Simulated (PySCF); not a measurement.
# 1-chloro-2,2-dimethylpropane (C₅H₁₁Cl): NMR shifts, electronic excitations and K edges in gas and solvents

Aim: compute the NMR shifts, electronic excitations and K edges of 1-chloro-2,2-dimethylpropane (C₅H₁₁Cl) (`CC(C)(C)CCl`), and see what a dielectric continuum does where one was used.

Programs: PySCF 2.14.0, with density-fitted response routines of our own. Each step states its level of theory. These are calculated values for one molecule, in the gas phase or a continuum, unless marked as measured. Atoms count from 0, in the outputs and in this text.

### Step 1. The starting structure

17 atoms, charge 0, multiplicity 1; geometry from: GFN2-xTB.

Bonds of the start (Å): C0–C1 1.53, C1–C2 1.53, C1–C3 1.53, C1–C4 1.53, C4–Cl5 1.78, C0–H6 1.09, C0–H7 1.09, C0–H8 1.09, C2–H9 1.09, C2–H10 1.09, C2–H11 1.09, C3–H12 1.09, C3–H13 1.09, C3–H14 1.09, C4–H15 1.09, C4–H16 1.09.

### Step 2. Optimising the geometry at PBE0-D3(BJ)/def2-SVP

What the job is given:

```
{"job": {"xc": "PBE0", "basis": "def2-SVP", "d3": "d3bj", "grid": 1, "kind": "geom"}, "charge": 0, "multiplicity": 1}
C     -0.413721    -1.501469     0.087928
C     -0.006242    -0.027821    -0.014202
C     -0.997879     0.715791    -0.910239
C      1.405223     0.072408    -0.594406
C     -0.035994     0.556932     1.400590
Cl     0.419970     2.279544     1.438804
H     -0.405913    -1.956176    -0.899397
H      0.276511    -2.051060     0.724002
H     -1.414926    -1.598489     0.501428
H     -0.732182     1.767224    -0.982682
H     -0.993044     0.289784    -1.910340
H     -2.006516     0.640723    -0.509053
H      1.717184     1.111342    -0.660699
H      1.433390    -0.359353    -1.591763
H      2.115751    -0.461768     0.033136
H     -1.038048     0.495646     1.826163
H      0.669437     0.038772     2.050819
```

What it wrote:

```text
step   0  E = -656.69848073  max force = 0.011843
step   1  E = -656.69988321  max force = 0.003377
step   2  E = -656.69992900  max force = 0.001160
step   3  E = -656.69993205  max force = 0.000462
step   4  E = -656.69993192  max force = 0.000067
optimisation converged
```

Wall time 1.9 min (1 thread, shared host).

The steps of the relaxation:

```csv
step,energy from step 0 (eV),largest force component (eV/Å)
0,0.0000,0.6090
1,-0.0382,0.1737
2,-0.0394,0.0596
3,-0.0395,0.0238
4,-0.0395,0.0034
```

Distances of close pairs at the start and the end, largest changes first:

```csv
bond,before (Å),after (Å),change (Å)
C0–H8,1.088,1.102,+0.014
C0–H7,1.088,1.102,+0.014
C0–H6,1.087,1.101,+0.014
C2–H10,1.087,1.101,+0.014
C2–H11,1.088,1.102,+0.014
C3–H14,1.088,1.102,+0.014
C3–H13,1.087,1.101,+0.014
C3–H12,1.087,1.100,+0.013
```

The end geometry stands in the next job.

```csv
at the end point,value
point group (found at 0.08 Å tolerance),Cs
"rotational constants (GHz, main isotopes)","4.399, 1.719, 1.714"
dipole moment (D),1.88
```

### Step 3. Nuclear shieldings: PBE0/pcSseg-1 in acetone

What the job is given:

```
{"job": {"kind": "nmr", "xc": "PBE0", "basis": "pcSseg-1", "solvent": "acetone", "pop": true}, "charge": 0, "multiplicity": 1}
C     -0.188593    -0.721823     1.095073
C      0.221597     0.747921     0.956184
C     -0.778363     1.479881     0.061192
C      1.626730     0.837125     0.360804
C      0.203808     1.338443     2.367843
Cl     0.663994     3.069313     2.437145
H     -0.194950    -1.212158     0.109415
H      0.511498    -1.276396     1.740131
H     -1.198728    -0.819451     1.523917
H     -0.525174     2.547033    -0.019717
H     -0.779167     1.047498    -0.951233
H     -1.801640     1.402969     0.462612
H      1.955992     1.883745     0.286444
H      1.647746     0.396311    -0.647749
H      2.357050     0.294661     0.982484
H     -0.801893     1.267682     2.806683
H      0.908524     0.804373     3.021364
```

Level: GIAO PBE0/pcSseg-1 NMR shielding, non-relativistic, IEF-PCM acetone.

What it wrote:

```text
coarse grid: 13880 points
cycle   1  E = -656.8518632970  dE =  3.249e-01  |g| = 3.866e-01  |ddm| = 3.376e+00
cycle   2  E = -656.8494053554  dE =  2.458e-03  |g| = 4.115e-01  |ddm| = 6.871e-01
cycle   3  E = -656.8924591262  dE = -4.305e-02  |g| = 3.251e-02  |ddm| = 3.459e-01
cycle   4  E = -656.8926594084  dE = -2.003e-04  |g| = 1.679e-02  |ddm| = 4.940e-02
cycle   5  E = -656.8927192354  dE = -5.983e-05  |g| = 3.090e-03  |ddm| = 1.507e-02
cycle   6  E = -656.8927212597  dE = -2.024e-06  |g| = 9.581e-04  |ddm| = 3.266e-03
final grid: 126880 points
cycle   7  E = -656.9297433415  dE = -5.974e-05  |g| = 8.723e-03  |ddm| = 3.796e-02
cycle   8  E = -656.9297363624  dE =  6.979e-06  |g| = 1.002e-02  |ddm| = 1.682e-02
cycle   9  E = -656.9297624582  dE = -2.610e-05  |g| = 9.848e-04  |ddm| = 9.337e-03
cycle  10  E = -656.9297626428  dE = -1.846e-07  |g| = 2.643e-04  |ddm| = 1.250e-03
cycle  11  E = -656.9297626586  dE = -1.575e-08  |g| = 6.152e-05  |ddm| = 2.316e-04
cycle  12  E = -656.9297626594  dE = -8.201e-10  |g| = 1.543e-05  |ddm| = 6.235e-05
converged SCF energy = -656.9297626594

GIAO shielding tensors (ppm)
atom      isotropic    diamagn.    paramagn.     s11        s22        s33       span
  0 C      155.421     248.554     -93.133    137.146    141.537    187.579     50.434
  1 C      151.081     242.001     -90.920    146.190    147.384    159.671     13.481
  2 C      157.855     247.569     -89.714    138.366    149.534    185.666     47.300
  3 C      157.838     247.282     -89.444    138.499    149.433    185.582     47.084
  4 C      121.216     246.232    -125.017     84.338    128.625    150.683     66.344
  5 Cl     912.040    1145.747    -233.708    796.172    858.862   1081.085    284.913
  6 H       30.091      31.326      -1.234     26.282     27.478     36.514     10.232
  7 H       30.397      31.253      -0.856     26.416     27.850     36.924     10.508
  8 H       30.396      31.258      -0.862     26.418     27.846     36.924     10.506
  9 H       29.780      30.120      -0.340     24.840     29.969     34.530      9.690
 10 H       30.443      30.794      -0.351     26.554     28.065     36.710     10.156
 11 H       30.565      30.668      -0.103     27.081     27.295     37.319     10.239
 12 H       29.779      29.960      -0.180     24.839     29.979     34.521      9.682
 13 H       30.445      30.545      -0.100     26.558     28.065     36.712     10.154
 14 H       30.565      30.461       0.103     27.084     27.295     37.315     10.231
 15 H       27.868      28.818      -0.951     21.685     28.916     33.001     11.316
 16 H       27.869      28.894      -1.025     21.673     28.929     33.005     11.332
```

Run time: 65 s. Hardware: 1 thread, shared host.

The references, computed at this level on geometries of the same kind, shield at (ppm): 1H TMS 31.24, 13C TMS 185.4. Their shielding less the atom's gives the shift. The references are single molecules in the same continuum. Atoms listed in one row are averaged.

```csv
atoms,environment,σ (ppm),δ (ppm)
C4,sp3 CH2 bonded to Cl,121.2,64.2
C1,quaternary sp3 carbon,151.1,34.3
"C0, C2, C3",methyl carbon,157.0,28.4
"H15, H16",hydrogen on an sp3 CH2 bonded to Cl,27.87,3.37
"H6, H7, H8, H9, H10 and 4 more",hydrogen on a methyl carbon,30.27,0.97
Cl5,chlorine bonded to C,912,–
```

Charges from the same density, by scheme (e):

```csv
atoms,Mulliken,IAO,Hirshfeld,ESP fit
"C0, C2, C3",-0.18,-0.41,-0.12,-0.58
C1,-0.61,0.05,0.02,0.78
C4,-0.09,-0.23,-0.03,-0.55
Cl5,-0.20,-0.15,-0.09,-0.17
```

Mayer bond orders: C0–C1 1.02, C1–C2 1.00, C1–C3 1.00, C1–C4 0.98, C4–Cl5 0.95.

### Step 4. Shielding tensors: PBE0/pcSseg-1 in dichloromethane

The job, as its differences from that of step 3:

```diff
@@ -1,2 +1,2 @@
-{"job": {"kind": "nmr", "xc": "PBE0", "basis": "pcSseg-1", "solvent": "acetone", "pop": true}, "charge": 0, "multiplicity": 1}
+{"job": {"kind": "nmr", "xc": "PBE0", "basis": "pcSseg-1", "solvent": "dichloromethane", "pop": false}, "charge": 0, "multiplicity": 1}
 C     -0.188593    -0.721823     1.095073
```

With the program's defaults for keys left out, this is: GIAO PBE0/pcSseg-1 NMR shielding, non-relativistic, IEF-PCM dichloromethane.

What it wrote:

```text
coarse grid: 13880 points
cycle   1  E = -656.8512535824  dE =  3.255e-01  |g| = 3.872e-01  |ddm| = 3.376e+00
cycle   2  E = -656.8486447129  dE =  2.609e-03  |g| = 4.131e-01  |ddm| = 6.906e-01
cycle   3  E = -656.8920209312  dE = -4.338e-02  |g| = 3.290e-02  |ddm| = 3.485e-01
cycle   4  E = -656.8922264582  dE = -2.055e-04  |g| = 1.694e-02  |ddm| = 5.029e-02
cycle   5  E = -656.8922874245  dE = -6.097e-05  |g| = 3.120e-03  |ddm| = 1.525e-02
cycle   6  E = -656.8922894891  dE = -2.065e-06  |g| = 9.691e-04  |ddm| = 3.316e-03
final grid: 126880 points
cycle   7  E = -656.9293162338  dE = -5.976e-05  |g| = 8.720e-03  |ddm| = 3.805e-02
cycle   8  E = -656.9293091315  dE =  7.102e-06  |g| = 1.004e-02  |ddm| = 1.680e-02
cycle   9  E = -656.9293353094  dE = -2.618e-05  |g| = 1.002e-03  |ddm| = 9.405e-03
cycle  10  E = -656.9293355019  dE = -1.925e-07  |g| = 2.668e-04  |ddm| = 1.282e-03
cycle  11  E = -656.9293355180  dE = -1.607e-08  |g| = 6.176e-05  |ddm| = 2.346e-04
cycle  12  E = -656.9293355188  dE = -8.240e-10  |g| = 1.573e-05  |ddm| = 6.289e-05
converged SCF energy = -656.9293355188

GIAO shielding tensors (ppm)
atom      isotropic    diamagn.    paramagn.     s11        s22        s33       span
  0 C      155.260     248.530     -93.269    136.959    141.359    187.463     50.504
  1 C      151.104     242.064     -90.960    146.173    147.454    159.686     13.513
  2 C      157.770     247.538     -89.767    138.262    149.492    185.558     47.296
  3 C      157.753     247.248     -89.496    138.393    149.390    185.474     47.081
  4 C      121.286     246.171    -124.885     84.612    128.620    150.627     66.015
  5 Cl     909.873    1145.708    -235.835    793.055    856.169   1080.395    287.340
  6 H       30.095      31.326      -1.230     26.295     27.481     36.511     10.216
  7 H       30.411      31.268      -0.857     26.445     27.863     36.926     10.481
  8 H       30.410      31.271      -0.861     26.446     27.858     36.925     10.479
  9 H       29.749      30.086      -0.337     24.806     29.935     34.506      9.701
 10 H       30.456      30.800      -0.344     26.569     28.080     36.718     10.149
 11 H       30.581      30.677      -0.096     27.098     27.314     37.332     10.234
 12 H       29.748      29.925      -0.177     24.804     29.944     34.497      9.692
 13 H       30.458      30.550      -0.092     26.573     28.079     36.720     10.147
 14 H       30.581      30.471       0.110     27.101     27.314     37.328     10.227
 15 H       27.900      28.838      -0.939     21.724     28.953     33.021     11.297
 16 H       27.901      28.914      -1.013     21.713     28.966     33.025     11.313
```

It took 53 s on 1 thread, shared host.

This run: σ C4 121.3, C1 151.1, C0 156.9, Cl5 910, H15 27.90, H6 30.28 ppm (means over like atoms).

### Step 5. Ultraviolet spectrum: CAM-B3LYP/def2-SVPD

The job, as its differences from that of step 4:

```diff
@@ -1,2 +1,2 @@
-{"job": {"kind": "nmr", "xc": "PBE0", "basis": "pcSseg-1", "solvent": "dichloromethane", "pop": false}, "charge": 0, "multiplicity": 1}
+{"job": {"kind": "uv", "xc": "CAM-B3LYP", "basis": "def2-SVPD", "dynamic": true, "nstates": 6, "ntriplets": 0}, "charge": 0, "multiplicity": 1}
 C     -0.188593    -0.721823     1.095073
```

Method: TDDFT CAM-B3LYP/def2-SVPD, vertical, gas phase, core orbitals frozen in the response.

What it wrote:

```text
coarse grid: 13880 points
cycle   1  E = -656.8642752929  dE =  4.523e-01  |g| = 3.354e-01  |ddm| = 1.115e+01
cycle   2  E = -656.8772128001  dE = -1.294e-02  |g| = 2.904e-01  |ddm| = 1.891e+00
cycle   3  E = -656.8978252833  dE = -2.061e-02  |g| = 3.533e-02  |ddm| = 7.480e-01
cycle   4  E = -656.8980959498  dE = -2.707e-04  |g| = 1.873e-02  |ddm| = 1.370e-01
cycle   5  E = -656.8981839319  dE = -8.798e-05  |g| = 3.212e-03  |ddm| = 7.458e-02
cycle   6  E = -656.8981868973  dE = -2.965e-06  |g| = 9.753e-04  |ddm| = 1.192e-02
final grid: 126880 points
cycle   7  E = -656.9875105089  dE = -4.020e-05  |g| = 4.428e-03  |ddm| = 2.215e-01
cycle   8  E = -656.9875104562  dE =  5.265e-08  |g| = 4.541e-03  |ddm| = 4.262e-02
cycle   9  E = -656.9875158073  dE = -5.351e-06  |g| = 3.218e-04  |ddm| = 1.147e-02
cycle  10  E = -656.9875158279  dE = -2.060e-08  |g| = 1.824e-04  |ddm| = 1.568e-03
cycle  11  E = -656.9875158363  dE = -8.364e-09  |g| = 2.256e-05  |ddm| = 6.466e-04
cycle  12  E = -656.9875158364  dE = -1.426e-10  |g| = 7.420e-06  |ddm| = 1.054e-04
converged SCF energy = -656.9875158364

Static polarisability (au): isotropic 76.209, principal 71.476 71.716 85.434

Singlet excitations
state   eV       nm        f      main configurations
  1   7.4069    167.4   0.00421   H->L+1 0.62, H->L 0.15
  2   7.4765    165.8   0.00638   H-1->L+1 0.60, H-1->L 0.16
  3   8.1094    152.9   0.00584   H->L 0.54, H->L+2 0.19, H->L+1 0.18
  4   8.1652    151.8   0.01844   H-1->L 0.57, H-1->L+1 0.20, H-1->L+2 0.14
  5   9.0626    136.8   0.00387   H-1->L+3 0.38, H->L+2 0.24, H-3->L 0.12
  6   9.0696    136.7   0.00810   H->L+3 0.59, H->L+5 0.12, H-1->L+2 0.09
```

Run time: 1.9 min. Hardware: 1 thread, shared host.

Frontier orbitals and where they lie:

```csv
orbital,eV,atoms
HOMO−3,-10.93,"C1 23 %, C3 20 %, C2 20 %"
HOMO−2,-10.83,"C0 24 %, C1 22 %, C3 10 %"
HOMO−1,-9.73,"Cl5 67 %, C4 12 %, C1 8 %"
HOMO,-9.73,"Cl5 74 %, C4 13 %, H15 5 %"
LUMO,1.14,"C0 16 %, Cl5 10 %, C4 8 %"
LUMO+1,1.54,"Cl5 57 %, C4 13 %"
LUMO+2,2.12,"Cl5 37 %, C4 10 %, H16 9 %"
```

With each of the 6 states as a Gaussian band of 0.4 eV half-width at 1/e, the curve within the window shown has maxima at 152 nm (ε 1,000), 137 nm (ε 490) L/(mol cm). Beyond the last state computed it falls off for lack of states. The curve at chosen wavelengths:

(nm, ε (L/mol/cm)): (132, 274), (134, 411), (136, 486), (138, 469), (140, 400), (142, 360), (144, 414), (146, 570), (148, 774), (150, 941), (152, 1003), (154, 951), (156, 826), (157, 756), (159, 634), (161, 556), (163, 515), (165, 489), (167, 454), (169, 399), (171, 328), (173, 250), (175, 178), (177, 118), (179, 73), (181, 43)

Further results of this job:

```csv
property,computed
dipole moment (D),2.10
polarisability (Å³),11.29
HOMO–LUMO gap (eV),10.88
−ε(HOMO) (eV),9.73
C6 with itself (au),2563
```

(Part 1 of 2 ends here.)
